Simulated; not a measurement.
**A relaxation, step by step**

C3H6Cl (SMILES [Cl-].C1CC1) (charge -1), singlet, PBE0-D4/def2-TZVPD. Settings:

```yaml
hamiltonian: {xc: pbe0, dispersion: d4}
relax: {f_tol: 0.005, max_steps: 200}
```

Start (the SMILES describes the start alone):

| atom | x (Å) | y (Å) | z (Å) |
| --- | --- | --- | --- |
| Cl1 | 2.1121 | -0.3850 | -2.2726 |
| C2 | 0.3722 | 0.3661 | 0.7894 |
| C3 | -0.6891 | 0.5785 | -0.2648 |
| C4 | -0.4119 | -0.8114 | 0.2586 |
| H5 | 1.4120 | 0.4431 | 0.4375 |
| H6 | 0.1713 | 0.7114 | 1.8159 |
| H7 | -0.3136 | 0.7852 | -1.2787 |
| H8 | -1.6290 | 1.0731 | 0.0266 |
| H9 | -1.1581 | -1.2849 | 0.9159 |
| H10 | 0.1340 | -1.4762 | -0.4278 |

```
step  energy less the last (meV)  largest force component (eV/Å)
   1                        34.3                           0.521
   2                         3.4                           0.144
   3                         0.1                           0.021
   4                         0.1                           0.008
   5                         0.0                           0.002
   6                         0.0                           0.003
```

Step 2, positions (Å) and forces (eV/Å):

| atom | x | y | z | Fx | Fy | Fz |
| --- | --- | --- | --- | --- | --- | --- |
| Cl1 | 2.112 | -0.386 | -2.269 | 0.006 | -0.002 | -0.003 |
| C2 | 0.370 | 0.364 | 0.785 | -0.057 | -0.036 | -0.067 |
| C3 | -0.687 | 0.576 | -0.262 | 0.060 | -0.060 | 0.046 |
| C4 | -0.410 | -0.807 | 0.258 | 0.027 | 0.091 | -0.010 |
| H5 | 1.398 | 0.441 | 0.437 | -0.144 | -0.010 | 0.053 |
| H6 | 0.169 | 0.705 | 1.801 | 0.020 | -0.049 | -0.141 |
| H7 | -0.316 | 0.781 | -1.265 | -0.061 | -0.024 | 0.143 |
| H8 | -1.617 | 1.064 | 0.029 | 0.128 | -0.071 | -0.033 |
| H9 | -1.149 | -1.274 | 0.909 | 0.100 | 0.071 | -0.087 |
| H10 | 0.129 | -1.465 | -0.422 | -0.078 | 0.090 | 0.098 |

Step 3, positions (Å) and forces (eV/Å):

```csv
atom,x,y,z,Fx,Fy,Fz
Cl1,2.116,-0.389,-2.269,0.004,-0.002,-0.002
C2,0.368,0.363,0.783,-0.014,-0.009,-0.016
C3,-0.686,0.574,-0.261,0.016,-0.015,0.011
C4,-0.409,-0.804,0.257,0.007,0.021,-0.002
H5,1.392,0.441,0.437,0.008,0.003,0.005
H6,0.168,0.702,1.794,0.000,0.003,0.007
H7,-0.319,0.781,-1.260,-0.009,0.009,-0.006
H8,-1.612,1.059,0.032,-0.006,0.004,0.000
H9,-1.144,-1.268,0.906,-0.004,-0.005,0.003
H10,0.127,-1.459,-0.420,-0.001,-0.010,-0.001
```

Step 4, positions (Å) and forces (eV/Å):

```tsv
atom	x	y	z	Fx	Fy	Fz
Cl1	2.119	-0.390	-2.269	0.004	-0.002	-0.002
C2	0.368	0.364	0.782	-0.004	-0.003	-0.006
C3	-0.686	0.574	-0.260	0.007	-0.006	0.002
C4	-0.409	-0.804	0.256	0.003	0.007	-0.001
H5	1.392	0.441	0.437	0.003	0.002	0.004
H6	0.168	0.702	1.794	0.001	0.001	0.002
H7	-0.321	0.782	-1.260	-0.008	0.006	-0.001
H8	-1.612	1.059	0.033	-0.002	0.002	-0.001
H9	-1.144	-1.268	0.906	-0.001	-0.002	0.001
H10	0.126	-1.460	-0.420	-0.002	-0.005	0.001
```

Last step (6):

Cl1  (2.131, -0.401, -2.263)
C2  (0.368, 0.364, 0.780)
C3  (-0.690, 0.576, -0.258)
C4  (-0.409, -0.803, 0.254)
H5  (1.392, 0.444, 0.432)
H6  (0.171, 0.700, 1.793)
H7  (-0.331, 0.788, -1.259)
H8  (-1.616, 1.058, 0.040)
H9  (-1.141, -1.269, 0.906)
H10  (0.125, -1.458, -0.425)
(Å)

The run took about 22 s on 4 CPU threads of an Arm Neoverse V1 (shared host).
